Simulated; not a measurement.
Program: an electronic-structure code.

The input (input.yaml):

```yaml
crystal:
  periodic: [false, false, false]
  atoms:
    - { symbol: B, position_ang: [0.017468, 0.215683, -0.211568] }
    - { symbol: H, position_ang: [0.135187, 0.757796, 0.869427] }
    - { symbol: H, position_ang: [0.932932, 0.060073, -0.997536] }
    - { symbol: F, position_ang: [-1.150008, -0.289786, -0.572379] }
magnetization:
  spin_polarized: true
  initial_magnetization: 1
basis:
  gaussian: { orbitals: def2-TZVP }
hamiltonian:
  xc: r2scan
md:
  timestep: 1.0
  n_steps: 25
  ensemble: nvt_langevin
  temperature: 2000.0
  initial_velocities: maxwell_boltzmann
  seed: 657709
  friction: 0.05
```

Command:

```bash
$ dft run input.yaml --threads 2 --pin off --max-ram 3072MiB --backend cpu --events-out ev --progress --plain --runs-dir out
```

Task: Does this input run?

Result: The input was rejected before any iteration.

```
Error: a molecule whose nuclei and cores have a total charge of 16 cannot have a net charge of 0 together with 1 unpaired electrons
```

Run time: the r2SCAN/def2-TZVP dynamics run behind this (4 atoms in its input) lasted 0.06 s of wall time on 2 threads of Intel Xeon Platinum 8488C (Sapphire Rapids). The host was shared, and the program was a development build.
